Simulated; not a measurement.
Molecular dynamics of CH₂S₂

Input file:

```yaml
crystal:
  periodic: [false, false, false]
  atoms:
    - { symbol: H, position_ang: [-0.300031, -0.26285, -1.981569] }
    - { symbol: H, position_ang: [0.257931, 0.250783, -1.922248] }
    - { symbol: S, position_ang: [1.160321, 1.063033, 1.256735] }
    - { symbol: C, position_ang: [0.014022, 0.004014, 1.303276] }
    - { symbol: S, position_ang: [-1.132143, -1.054881, 1.343806] }
basis:
  gaussian: { orbitals: def2-SVP }
hamiltonian:
  xc: b3lyp
  dispersion: d4
md:
  timestep: 0.5
  n_steps: 300
  ensemble: nve
  temperature: 300.0
  initial_velocities: maxwell_boltzmann
  seed: 995150
scf:
  lower_state_search: "off"
```

Launched with:

```bash
$ dft run input.yaml --threads 1 --pin off --max-ram 2048MiB --backend cpu --events-out ev --progress --plain --runs-dir out
```

It starts from a relaxed structure.

Output, in part (step lines, the closing report, with atoms numbered from 0):

```
md step     0: t =     0.00 fs  T =   300.0 K  F+E_penalty+E_count = -22733.09618564 eV  E_kin = 0.116334 eV  conserved = -22732.97985164 eV  (13 SCF iters)
md step     1: t =     0.50 fs  T =   298.4 K  F+E_penalty+E_count = -22733.09555342 eV  E_kin = 0.115710 eV  conserved = -22732.97984345 eV  (14 SCF iters)
md step     2: t =     1.00 fs  T =   293.6 K  F+E_penalty+E_count = -22733.09369218 eV  E_kin = 0.113861 eV  conserved = -22732.97983164 eV  (14 SCF iters)
md step     3: t =     1.50 fs  T =   286.2 K  F+E_penalty+E_count = -22733.09078305 eV  E_kin = 0.110964 eV  conserved = -22732.97981927 eV  (14 SCF iters)
md step     4: t =     2.00 fs  T =   276.5 K  F+E_penalty+E_count = -22733.08703201 eV  E_kin = 0.107226 eV  conserved = -22732.97980641 eV  (14 SCF iters)
md step     5: t =     2.50 fs  T =   265.3 K  F+E_penalty+E_count = -22733.08266659 eV  E_kin = 0.102876 eV  conserved = -22732.97979092 eV  (15 SCF iters)
md step     6: t =     3.00 fs  T =   253.2 K  F+E_penalty+E_count = -22733.07796493 eV  E_kin = 0.098194 eV  conserved = -22732.97977078 eV  (15 SCF iters)
md step     7: t =     3.50 fs  T =   241.2 K  F+E_penalty+E_count = -22733.07328068 eV  E_kin = 0.093534 eV  conserved = -22732.97974651 eV  (14 SCF iters)
[... lines left out ...]
md step   297: t =   148.50 fs  T =   187.6 K  F+E_penalty+E_count = -22733.05257489 eV  E_kin = 0.072742 eV  conserved = -22732.97983298 eV  (14 SCF iters)
md step   298: t =   149.00 fs  T =   182.2 K  F+E_penalty+E_count = -22733.05045841 eV  E_kin = 0.070642 eV  conserved = -22732.97981592 eV  (14 SCF iters)
md step   299: t =   149.50 fs  T =   175.0 K  F+E_penalty+E_count = -22733.04765038 eV  E_kin = 0.067854 eV  conserved = -22732.97979681 eV  (14 SCF iters)
md step   300: t =   150.00 fs  T =   166.8 K  F+E_penalty+E_count = -22733.04446482 eV  E_kin = 0.064686 eV  conserved = -22732.97977917 eV  (13 SCF iters)
Total energy: -22733.04467581 eV, -835.4239828248 hartree
Atom 0 at    -0.027132    -0.122372    -3.610115 Å, force     0.096184     0.193026    -0.089364 eV/Å
Atom 1 at     0.288368     0.508979    -3.911770 Å, force    -0.096386    -0.193171     0.092522 eV/Å
Atom 2 at     1.151811     1.057318     1.301707 Å, force     0.670564     0.387125     0.037114 eV/Å
Atom 3 at     0.056461    -0.032319     1.367388 Å, force    -1.298202    -0.661553    -0.098542 eV/Å
Atom 4 at    -1.149070    -1.048089     1.388571 Å, force     0.627839     0.274574     0.058269 eV/Å
Dipole moment:     0.021997     0.029984    -0.003238 e Å
```

The steps, from the saved trajectory:

```tsv
time (fs)	T (K)	potential energy less start (eV)	conserved less start (meV/atom)
0.0	300	0.000	0.00
5.0	216	0.033	0.03
10.0	253	0.018	0.00
15.0	168	0.051	0.03
20.0	224	0.029	0.00
25.0	167	0.052	0.03
30.0	222	0.030	0.01
35.0	184	0.045	0.03
40.0	230	0.027	0.01
45.0	221	0.031	0.02
50.0	213	0.034	0.02
55.0	193	0.041	0.01
60.0	156	0.056	0.02
65.0	169	0.051	0.01
70.0	163	0.053	0.02
75.0	210	0.035	0.01
80.0	179	0.047	0.02
85.0	221	0.031	0.01
90.0	156	0.056	0.03
95.0	209	0.035	0.00
100.0	137	0.063	0.03
105.0	189	0.043	0.00
110.0	122	0.069	0.03
115.0	199	0.039	0.00
120.0	161	0.054	0.03
125.0	232	0.027	0.00
130.0	167	0.052	0.03
135.0	178	0.048	0.01
140.0	139	0.063	0.02
145.0	154	0.057	0.02
150.0	167	0.052	0.01
```

All steps were run. The conserved energy stayed within 0.033 meV per atom of its start (net change 0.015 meV per atom), so the integration is sound. A run of 0.15 ps of so small a system gives no equilibrium averages.

The same pairs are bonded in the first frame and the last. Pairs count as bonded within 1.25 times the sum of covalent radii (0.12 Å more for H–H).

Last frame:

```xyz
5
Properties=species:S:1:pos:R:3
H -0.027 -0.122 -3.610
H 0.288 0.509 -3.912
S 1.152 1.057 1.302
C 0.057 -0.032 1.367
S -1.149 -1.048 1.389
```

Time of the run: 3.6 min on 1 thread of Arm Neoverse V2, with other jobs on the host, peak memory 0.096 GiB.
